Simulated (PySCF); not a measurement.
## Induced dipoles and field energies

Compound: C3H2ClF.
Structure used (PBE0-D3(BJ)/def2-SVP), in Å, numbered top down from 1:
```
atom  x, y, z in Å
F1    -1.9668    0.9161   -0.0240
C2    -0.7519    0.4497   -0.0197
C3     0.5246    0.6385   -0.0569
Cl4    1.9000    1.6004   -0.1459
C5     0.0384   -0.8036    0.0464
H6     0.1082   -1.4607   -0.8370
H7     0.1454   -1.3414    1.0036
```

Level: B3LYP/def2-SVPD (PySCF); nuclei fixed, core orbitals frozen in the response. Permanent dipole (0.244, -0.790, 0.046) D (1 au = 2.5417 D). Static polarisability (au):

```
x   60.03  8.88 -1.03
y    8.88 52.35 -1.19
z   -1.03 -1.19 36.73
```

Only the terms in μ and α are kept: μ(F) = μ + αF and ΔE = −μ·F − ½ F·αF.

**Question.** What do fields of 0.411 V/Å (0.008 au) along the six axis directions do?

**Answer.** 
```
field along  induced x (D)  induced y (D)  induced z (D)  total size (D)  −μ·F (kJ/mol)  −½F·αF (kJ/mol)
         +x          1.221          0.181         -0.021           1.587         -2.016           -5.043
         −x         -1.221         -0.181          0.021           1.379         +2.016           -5.043
         +y          0.181          1.064         -0.024           0.506         +6.528           -4.398
         −y         -0.181         -1.064          0.024           1.857         -6.528           -4.398
         +z         -0.021         -0.024          0.747           1.158         -0.380           -3.086
         −z          0.021          0.024         -0.747           1.071         +0.380           -3.086
```

**Question.** For the field (0.0080, -0.0048, 0.0080) au, what is the induced dipole, and what angle does it make with the field?

**Answer.** αF = (1.091, -0.482, 0.740) D, at 10.5° to the field. The polarisability along this direction, F·αF/F², is 44.20 au, against a mean of 49.71 au.

**Question.** At what field along the permanent dipole would the induced dipole along it equal the permanent one, in this linear picture?

**Answer.** The polarisability along the dipole is 48.07 au, so F = 0.3258 au / 48.07 au = 0.0068 au = 0.35 V/Å; higher-order terms are ignored.

**Question.** What field makes μF equal to kT at 100 K?

**Answer.** kT = 0.3167 × 10⁻³ Eh, so F = 0.000972 au = 5 MV/cm.

**Question.** Induction energy −ᾱe²/2R⁴ of a unit charge at 8 Å, the molecule taken as a point?

**Answer.** R = 15.12 bohr, so the energy is −49.7/(2 × 15.12⁴) Eh = -1.25 kJ/mol. The charge–dipole term at its most favourable orientation, −μe/R², is -3.74 kJ/mol.

Geometry: PBE0-D3(BJ)/def2-SVP; no solvent, vibrations or thermal averaging.

The run behind these numbers computed excited states and ΔSCF ions as well. The run took 9.8 s on x86-64 server, one thread, on a shared host.
